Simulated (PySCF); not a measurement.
**HCl (hydrogen chloride): NEVPT2(2,2)/6-31G**

What is the energy change on altering one bond length of HCl (hydrogen chloride) at NEVPT2(2,2)/6-31G? Input form: a Python script.

The calculation is run with PySCF 2.14.0.

## Step 1: The system as given

HCl: 2 atoms, total charge 0, spin state singlet. SMILES: `Cl`. The coordinates come from a PBE0-D4/def2-TZVP relaxation.

Bond lengths: Cl1–H2 1.279 Å.

## Step 2: A single-point energy at NEVPT2(2,2)/6-31G

Contents of run.py:

```python
import numpy
from pyscf import gto, scf, mp, mcscf, mrpt

molecule = gto.M(
    atom='Cl 0.546000 -0.178500 0.280800; H -0.546000 0.178500 -0.280800',
    max_memory=1860,
    basis='6-31g',
    verbose=3,
    charge=0,
)

myscf = molecule.RHF()
myscf.conv_tol = 1e-10
myscf.kernel()
if not myscf.converged:
    myscf = myscf.newton().run(myscf.mo_coeff, myscf.mo_occ)

pt = mp.MP2(scf.addons.convert_to_uhf(myscf)).run()
noons, natorbs = mcscf.addons.make_natural_orbitals(pt)
print('natural occupations', numpy.round(noons[:40], 4))
cas = mcscf.CASSCF(myscf, 2, 2)
cas.fix_spin_(ss=0.0)
cas.natorb = True
cas.kernel(natorbs)
e_pt2 = mrpt.NEVPT(cas).kernel()
energy = cas.e_tot + e_pt2
print('E = %.10f Eh' % energy)
```

On the command line:

```
$ OMP_NUM_THREADS=1 python run.py
```

What it wrote:

```text
converged SCF energy = -460.037013951738
E(UMP2) = -460.087660768804  E_corr = -0.050646817065982
E(SCS-UMP2) = -460.089416810633  E_corr = -0.0524028588949407
natural occupations [2.0000e+00 2.0000e+00 1.9999e+00 1.9999e+00 1.9999e+00 1.9944e+00
 1.9914e+00 1.9914e+00 1.9814e+00 1.6900e-02 8.2000e-03 8.2000e-03
 5.3000e-03 2.5000e-03 5.0000e-04]
CASSCF energy = -460.056229756809
CASCI E = -460.056229756809  E(CI) = -1.91587741787805  S^2 = 0.0000000
Sr    (-1)',   E = 0.00000000000038
Si    (+1)',   E = -0.00000000002532
Sijrs (0)  ,   E = -0.02014520396329
Sijr  (+1) ,   E = -0.00145834040786
Srsi  (-1) ,   E = -0.00506958980966
Srs   (-2) ,   E = -0.00112292044383
Sij   (+2) ,   E = -0.00072760851852
Sir   (0)' ,   E = -0.00730554738522
Nevpt2 Energy = -0.035829210553322
E = -460.0920589674 Eh
```

It took 0.91 s on 1 thread of Arm Neoverse V1, shared host; peak memory 0.12 GiB.

## Step 3: The distorted shape

Contents of run.py:

```python
import numpy
from pyscf import gto, scf, mp, mcscf, mrpt

molecule = gto.Mole()
molecule.atom = [
    ('Cl', (1.419579, -0.464093, 0.730069)),
    ('H', (-0.546000, 0.178500, -0.280800)),
]
molecule.verbose = 3
molecule.basis = '6-31g'
molecule.max_memory = 1860
molecule.build()

myscf = scf.RHF(molecule)
myscf.conv_tol = 1e-10
myscf.kernel()
if not myscf.converged:
    myscf = myscf.newton().run(myscf.mo_coeff, myscf.mo_occ)

pt = mp.MP2(scf.addons.convert_to_uhf(myscf)).run()
noons, natorbs = mcscf.addons.make_natural_orbitals(pt)
print('natural occupations', numpy.round(noons[:40], 4))
cas = mcscf.CASSCF(myscf, 2, 2)
cas.fix_spin_(ss=0.0)
cas.natorb = True
cas.kernel(natorbs)
e_pt2 = mrpt.NEVPT(cas).kernel()
e_final = cas.e_tot + e_pt2
print('E = %.10f Eh' % e_final)
```

On the command line:

```
$ OMP_NUM_THREADS=1 python run.py
```

What it wrote:

```text
converged SCF energy = -459.891565079595
E(UMP2) = -459.970786963185  E_corr = -0.0792218835896926
E(SCS-UMP2) = -459.975547012658  E_corr = -0.0839819330628124
natural occupations [2.0000e+00 2.0000e+00 1.9999e+00 1.9999e+00 1.9999e+00 1.9927e+00
 1.9889e+00 1.9889e+00 1.8995e+00 1.0000e-01 1.0400e-02 1.0400e-02
 5.9000e-03 3.1000e-03 5.0000e-04]
CASSCF energy = -459.966697779093
CASCI E = -459.966697779093  E(CI) = -1.36569667964812  S^2 = 0.0000000
Sr    (-1)',   E = 0.00000000001129
Si    (+1)',   E = -0.00000000000040
Sijrs (0)  ,   E = -0.02022577416139
Sijr  (+1) ,   E = -0.00146416610713
Srsi  (-1) ,   E = -0.00526416046860
Srs   (-2) ,   E = -0.00015695424038
Sij   (+2) ,   E = -0.00031262955410
Sir   (0)' ,   E = -0.00389320744056
Nevpt2 Energy = -0.031316891961258
E = -459.9980146711 Eh
```

Wall time 0.87 s (1 thread of Arm Neoverse V1, shared host); peak memory 0.12 GiB.

## Step 4: Results


| quantity | value |
| --- | --- |
| first shape: total energy | -460.09206 Eh |
| first shape: dipole moment (Hartree–Fock density) | 1.87 D |
| first shape: HOMO energy (Hartree–Fock orbitals) | -13.04 eV |
| first shape: LUMO energy (Hartree–Fock orbitals) | 4.33 eV |
| first shape: HOMO–LUMO gap (Hartree–Fock orbitals) | 17.38 eV |
| distorted shape: total energy | -459.99801 Eh |
| distorted shape: dipole moment (Hartree–Fock density) | 2.71 D |
| distorted shape: HOMO energy (Hartree–Fock orbitals) | -12.22 eV |
| distorted shape: LUMO energy (Hartree–Fock orbitals) | -2.34 eV |
| distorted shape: HOMO–LUMO gap (Hartree–Fock orbitals) | 9.88 eV |
| energy change with the Cl1–H2 bond stretched from 1.279 to 2.302 Å | 2.559 eV |

What this shows: With the Cl1–H2 bond stretched from 1.279 to 2.302 Å the energy rises by 2.56 eV (247 kJ/mol). The first shape isn't relaxed at this level, so the change isn't measured from a minimum. 
